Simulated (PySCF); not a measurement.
Isomers of C3H3ClF2. Theory: PySCF 2.14.0, PBE0-D3(BJ)/def2-SVP geometry optimisation, gas phase. One conformer each; no zero-point energy, no entropy. No frequencies were run at this level. Point groups hold within 0.08 Å.

Problem. Order them by energy at this level, lowest first, and give relative energies in kcal/mol.
A. `[F:1]/[CH:2]=[C:3](\[F:4])[CH2:5][Cl:6]` with C2–C3–C5–Cl6 -113°
B. `FC1(F)C[C@H]1Cl` (1,1-difluoro-2-chlorocyclopropane)

Solution. B (0.0), A (2.4).

As drawn, the lower has a three-membered ring and two fluorines on one carbon, which the higher lacks; the higher has a C=C bond outside aromatic rings, which the lower lacks. Neighbours under 2.5 kcal/mol apart (FC1(F)C[C@H]1Cl and F/C=C(\F)CCl) can change places with a better method, another conformer or zero-point energy.

```csv
SMILES,E (Eh),E rel (kcal/mol),dipole (D),point group,"A, B, C (MHz)"
FC1(F)C[C@H]1Cl,-775.11375,0.0,2.01,C1,"5580, 1945, 1768"
F/C=C(\F)CCl,-775.10994,2.4,2.66,C1,"6795, 1383, 1274"
```

Problem. How do the relative energies change in single points at PBE0/pcSseg-1 (no added dispersion term) on the same geometries?

Solution. 
```csv
SMILES,PBE0-D3(BJ)/def2-SVP (kcal/mol),PBE0/pcSseg-1 (kcal/mol),shift
FC1(F)C[C@H]1Cl,0.0,0.0,0.0
F/C=C(\F)CCl,2.4,0.4,-2.0
```

Each column counts from its own lowest isomer. The order is unchanged; the largest shift is 2.0 kcal/mol.

Wall-clock times with 9 atoms in the input: PBE0/pcSseg-1 NMR shielding (2 runs), 15 to 16 s each; PBE0-D3(BJ)/def2-SVP geometry optimisation (2 runs), 32 to 46 s each. They ran on one thread (processor not recorded). The times give a sense of scale, and aren't a controlled comparison.
